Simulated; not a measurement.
The (112) face of silicon in a growth gas of 100 Torr H2 and 2 Torr HCl at 1100 K. For the counts of H and Cl on the top face that lie lowest in this gas, and for the bare face, the lowest of the starts tried (cell area 73.3 Å²). G₀ is the top face's excess energy a cell: the slab's energy less bulk crystal, ½ H2 and ½ Cl2 at 0 K for each atom, less the H-closed bottom (half the excess of the slab with H on both faces). Vibrations of the surface, zero-point energies and the entropy of mixing on the surface are left out, and the structures are those that fit small cells.

All values below come from PBE (plane waves to 420 eV, PAW).

| structure (named by its start) | H | Cl | G₀ (eV a cell) |
|---|---|---|---|
| 1 pair of surface atoms bonded, no caps | 0 | 0 | 6.36 |
| 1 pair of surface atoms bonded, H on all but both atoms of one pair (paired Si atom of the top plane) | 4 | 0 | 2.91 |
| 1 pair of surface atoms bonded, H on every dangling bond | 6 | 0 | 0.90 |
| 1 pair of surface atoms bonded, Cl on a Si atom of the top plane, H on the other 5 dangling bonds | 5 | 1 | -0.71 |
| 1 pair of surface atoms bonded, Cl on both atoms of one pair (paired Si atom of the top plane), H elsewhere | 4 | 2 | -2.23 |

Gas data: H2 has Θ_rot = 85.35 K, σ = 2, Θ_vib = 5987 K; HCl has Θ_rot = 15.02 K, σ = 1, Θ_vib = 4152 K; ½ H2 + ½ Cl2 → HCl gives -0.913 eV at this level.

Find the chemical potentials of H and Cl in this gas, then the surface energy of each structure. Which one does the gas favour?

For an ideal gas μ = −kT ln(q_t q_r q_v) with q_t = (2πmkT/h²)^(3/2) kT/p, q_r = T/(σΘ_rot), q_v = 1/(1 − e^(−Θ_vib/T)); kT = 0.0948 eV. H2: q_t = 2.24e7, q_r = 6.44, q_v = 1.004, μ = -1.781 eV, so Δμ(H) = -0.891 eV. HCl: q_t = 8.60e10, q_r = 73.2, q_v = 1.023, μ = -2.796 eV, so Δμ(Cl) = -0.913 + (-2.796) − (-0.891) = -2.818 eV. With γ = (G₀ − n_H Δμ(H) − n_Cl Δμ(Cl))/A and 1 eV/Å² = 16.02 J/m²: 0 H, 0 Cl: 1.39 J/m²; 4 H, 0 Cl: 1.42 J/m²; 6 H, 0 Cl: 1.37 J/m²; 5 H, 1 Cl: 1.43 J/m²; 4 H, 2 Cl: 1.52 J/m². Lowest: 1 pair of surface atoms bonded, H on every dangling bond, though '1 pair of surface atoms bonded, no caps' lies within 0.03 J/m², closer than the terms left out.

Loss of hydrogen. Without HCl the H-covered start (6 H) and the lowest bare one cross where Δμ(H) = (G₀(H) − G₀(bare))/n_H = -0.91 eV; at 100 Torr H2 the formula above reaches that value near 1120 K. Above it the bare face is lower. The bare row is the best of small cells; a real clean face may reconstruct on a larger one and lie lower, which would bring the crossing down, and partly covered structures and the entropy of mixing smear the change over a range of temperature.
